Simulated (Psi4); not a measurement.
# C2HCl3 (trichloroethylene), step by step

Wanted: a structure relaxation (r2SCAN-D4/STO-3G), then vibrational wavenumbers, then the energy (CCSD(T)/cc-pVDZ) of C2HCl3 (trichloroethylene). 

The results are computed with Psi4 1.11.

### 1 The system as given

The species is C2HCl3 (6 atoms), meant as a singlet with charge 0. SMILES: `ClC=C(Cl)Cl`. All atoms were displaced at random from a relaxed shape. The run starts from this shape.

Bond lengths: Cl1–C2 1.648 Å, C2–C3 1.467 Å, C3–Cl4 1.668 Å, C3–Cl5 1.626 Å, C2–H6 0.990 Å. Angles: Cl1–C2–C3 117.4°, C2–C3–Cl4 122.0°, C2–C3–Cl5 116.3°, Cl4–C3–Cl5 121.2°, Cl1–C2–H6 121.3°, C3–C2–H6 120.9°.

### 2 A geometry optimisation at r2SCAN-D4/STO-3G (density fitting) (run 1)

Contents of job.in:

```
memory 1600 MB

molecule mol {
  Cl    -0.113356    -1.810813     0.969685
  C      0.249807    -0.223316     0.717242
  C     -0.214088     0.384777    -0.534631
  Cl    -1.076722    -0.478898    -1.671673
  Cl     0.315650     1.890853    -0.844314
  H      0.847040     0.271606     1.333127
  units angstrom
}

set basis STO-3G
set geom_maxiter 60

E, wfn = opt("r2scan-d4", return_wfn=True)
```

Started as:

```
$ psi4 job.in job.out -n 1
```

job.out:

```text
[...]
  Running in c1 symmetry.
[...]
  Nuclear repulsion =  325.361747703468041
[...]
  Multiplicity = 1
[...]
  Nalpha       = 32
  Nbeta        = 32
[...]
    Number of basis functions: 38
[...]
   @DF-RKS iter   1: -1441.20788367767841   -5.97382e-01   8.31546e-03 DIIS/ADIIS
[...]
   @DF-RKS iter   6: -1441.34327501908410   -9.54969e-12   8.40262e-09 DIIS
[...]
  @DF-RKS Final Energy: -1441.34327501908410
   => Energetics <=
    Nuclear Repulsion Energy =            308.3415108395653306
    One-Electron Energy =               -2603.6435142257496409
    Two-Electron Energy =                 949.5122903125204630
    DFT Exchange-Correlation Energy =     -95.5518667179572390
    Empirical Dispersion Energy =          -0.0016952274629858
    VV10 Nonlocal Energy =                  0.0000000000000000
    Total Energy =                      -1441.3432750190841034
[...]
  -Total Gradient:
     Atom            X                  Y                   Z
    ------   -----------------  -----------------  -----------------
       1       -0.000148046475    -0.000137352432    -0.000176011461
       2       -0.000177215998    -0.000052109792    -0.000233890148
       3       -0.000011616801    -0.000103181932     0.000019909591
       4       -0.000083683918    -0.000031180113    -0.000136421738
       5       -0.000055576893    -0.000080044943    -0.000030959510
       6       -0.000083566167    -0.000139514731    -0.000088851860
[...]
```

On the terminal:

```text
Optimizer: Optimization complete!
```

Run time: 29 s. Hardware: 1 thread of Intel Xeon 6975P-C (Granite Rapids), shared host; peak memory 0.48 GiB.

Steps, from the record of the run:

```csv
step,energy from the first frame kept (eV),largest force (eV/Å)
0,0.0000,10.5668
1,-1.6146,2.2692
2,-1.6895,0.4652
3,-1.6432,0.7769
4,-1.7079,0.1029
5,-1.7090,0.0965
6,-1.7093,0.0524
7,-1.7094,0.0329
8,-1.7095,0.0240
9,-1.7095,0.0153
```

After the run. Bond lengths: Cl1–C2 1.779 Å, C2–C3 1.351 Å, C3–Cl4 1.783 Å, C3–Cl5 1.793 Å, C2–H6 1.100 Å. Angles: Cl1–C2–C3 122.6°, C2–C3–Cl4 124.2°, C2–C3–Cl5 119.9°, Cl4–C3–Cl5 115.9°, Cl1–C2–H6 115.3°, C3–C2–H6 122.2°.

### 3 Vibrational wavenumbers at r2SCAN-D4/STO-3G (density fitting) (run 2)

Contents of calc.py:

```python
import psi4

psi4.set_memory('1600 MB')
psi4.set_num_threads(1)
psi4.set_output_file('run.log', False)

m = psi4.geometry("""
0 1
Cl    -0.126349    -1.919139     1.074543
C      0.280913    -0.241053     0.645970
C     -0.126950     0.334449    -0.506039
Cl    -1.114664    -0.488885    -1.741643
Cl     0.324761     2.031762    -0.866074
H      0.890331     0.298052     1.385813
units angstrom
""")

psi4.set_options({
    'basis': 'STO-3G',
    't': 298.15,
    'rotational_symmetry_number': 1,
})

e = psi4.frequency("r2scan-d4")
print('E =', round(e, 9))
```

Started as:

```
$ python calc.py
```

run.log:

```text
[...]
  Running in c1 symmetry.
[...]
  Nuclear repulsion =  308.342120008027678
[...]
  Multiplicity = 1
[...]
  Nalpha       = 32
  Nbeta        = 32
[...]
    Number of basis functions: 38
[...]
   @DF-RKS iter   1: -1441.25165649317319   -9.60063e-01   8.91541e-03 DIIS/ADIIS
[...]
   @DF-RKS iter  10: -1441.34327193111835   -5.91172e-12   4.50064e-09 DIIS
[...]
  @DF-RKS Final Energy: -1441.34327193111835
   => Energetics <=
    Nuclear Repulsion Energy =            308.3521909015047413
    One-Electron Energy =               -2603.6620523726096508
    Two-Electron Energy =                 949.5205381946959733
    DFT Exchange-Correlation Energy =     -95.5522533793308355
    Empirical Dispersion Energy =          -0.0016952753787472
    VV10 Nonlocal Energy =                  0.0000000000000000
    Total Energy =                      -1441.3432719311183519
[...]
  -Total Gradient:
     Atom            X                  Y                   Z
    ------   -----------------  -----------------  -----------------
       1       -0.000188842017    -0.000216134418    -0.000204045301
       2        0.000543676041     0.000531125530     0.000817187869
       3        0.000051700845    -0.000034889336     0.000074260326
       4       -0.000072647506    -0.000046819727    -0.000141847761
       5       -0.000061818010    -0.000078973769    -0.000025969798
       6       -0.000831026280    -0.000698757368    -0.001164255824
[...]
  ==> Harmonic Vibrational Analysis <==
[...]
  Freq [cm^-1]                 158.9393            200.6651            263.2806
[...]
  Freq [cm^-1]                 390.7851            428.9573            648.6859
[...]
  Freq [cm^-1]                 797.7668            908.7908           1014.6996
[...]
  Freq [cm^-1]                1310.3941           1753.4018           3470.7262
[...]
```

On the terminal:

```text
Warning: used thermodynamics relations inappropriate for low-frequency modes: ['158.9393' '200.6651' '263.2806' '390.7851' '428.9573']
E = -1441.34327502
```

Wall time 96 s (1 thread of Intel Xeon 6975P-C (Granite Rapids), shared host); peak memory 0.47 GiB.

### 4 The energy at CCSD(T)/cc-pVDZ (run 3)

Contents of job.inp:

```
memory 1600 MB

molecule {
  0 1
  Cl    -0.126349    -1.919139     1.074543
  C      0.280913    -0.241053     0.645970
  C     -0.126950     0.334449    -0.506039
  Cl    -1.114664    -0.488885    -1.741643
  Cl     0.324761     2.031762    -0.866074
  H      0.890331     0.298052     1.385813
  units angstrom
}

set basis cc-pVDZ
set reference rhf
set scf_type pk
set freeze_core true

energy_value = energy("ccsd(t)")
```

Started as:

```
$ psi4 -i job.inp -o job.out -n 1
```

job.out:

```text
[...]
  Running in c1 symmetry.
[...]
  Nuclear repulsion =  308.341523628005859
[...]
  Multiplicity = 1
[...]
  Nalpha       = 32
  Nbeta        = 32
[...]
    Number of basis functions: 87
[...]
   @RHF iter   1: -1454.72716774494552   -3.89500e-01   3.15774e-03 DIIS/ADIIS
[...]
   @RHF iter  12: -1454.78127828126958   -3.41061e-12   4.72357e-09 DIIS
[...]
  @RHF Final Energy: -1454.78127828126958
   => Energetics <=
    Nuclear Repulsion Energy =            308.3415236280058593
    One-Electron Energy =               -2621.9531260506746548
    Two-Electron Energy =                 858.8303241413996147
    Total Energy =                      -1454.7812782812693513
[...]
 Multipole Moments:
 ------------------------------------------------------------------------------------
     Multipole            Electronic (a.u.)      Nuclear  (a.u.)        Total (a.u.)
 ------------------------------------------------------------------------------------
 L = 1.  Multiply by 2.5417464519 to convert [e a0] to [Debye]
 Dipole X            :         -0.9981147            1.2655381            0.2674234
 Dipole Y            :         -0.2479596            0.4604498            0.2124901
 Dipole Z            :         -1.6574246            1.9990295            0.3416049
 Magnitude           :                                                    0.4830748
[...]
      * MP2 total energy                      = -1455.456080494987418
[...]
      * CCSD total energy                     = -1455.498109006562345
[...]
      * CCSD(T) total energy                  = -1455.522253914134581
[...]
```

It took 32 s on 1 thread of Intel Xeon 6975P-C (Granite Rapids), shared host; peak memory 0.57 GiB.

### 5 What came out

| quantity | value |
| --- | --- |
| run 1, r2SCAN-D4/STO-3G: total energy at the end | -1441.34328 Eh |
| run 1, r2SCAN-D4/STO-3G: dipole moment | 1.39 D |
| run 1, r2SCAN-D4/STO-3G: HOMO energy | -5.20 eV |
| run 1, r2SCAN-D4/STO-3G: LUMO energy | 0.37 eV |
| run 1, r2SCAN-D4/STO-3G: HOMO–LUMO gap | 5.57 eV |
| run 1, r2SCAN-D4/STO-3G: dispersion energy | -4.45 kJ/mol |
| run 2, r2SCAN-D4/STO-3G: lowest harmonic wavenumber | 159 cm⁻¹ |
| run 2, r2SCAN-D4/STO-3G: highest harmonic wavenumber | 3471 cm⁻¹ |
| run 2, r2SCAN-D4/STO-3G: zero-point energy | 67.9 kJ/mol |
| run 2, r2SCAN-D4/STO-3G: ideal-gas entropy at 298.15 K (symmetry number 1 as used) | 78.0 cal/(mol K) |
| run 3, CCSD(T)/cc-pVDZ: total energy | -1455.52225 Eh |
| run 3, CCSD(T)/cc-pVDZ: HOMO energy (Hartree–Fock orbitals) | -10.26 eV |
| run 3, CCSD(T)/cc-pVDZ: LUMO energy (Hartree–Fock orbitals) | 3.00 eV |
| run 3, CCSD(T)/cc-pVDZ: HOMO–LUMO gap (Hartree–Fock orbitals) | 13.26 eV |
| run 3, CCSD(T)/cc-pVDZ: correlation energy (17 core orbitals frozen) | -741.0 mEh |
| run 3, CCSD(T)/cc-pVDZ: (T) correction | -24.14 mEh |
| run 3, CCSD(T)/cc-pVDZ: T1 diagnostic | 0.011 |

The optimisation (run 1, r2SCAN-D4/STO-3G) took 10 steps and changed the energy by -1.709 eV. All 12 modes (run 2, r2SCAN-D4/STO-3G) are real, so the shape is a minimum at this level. The triples (run 3, CCSD(T)/cc-pVDZ) make up 3.3 % of the correlation energy.
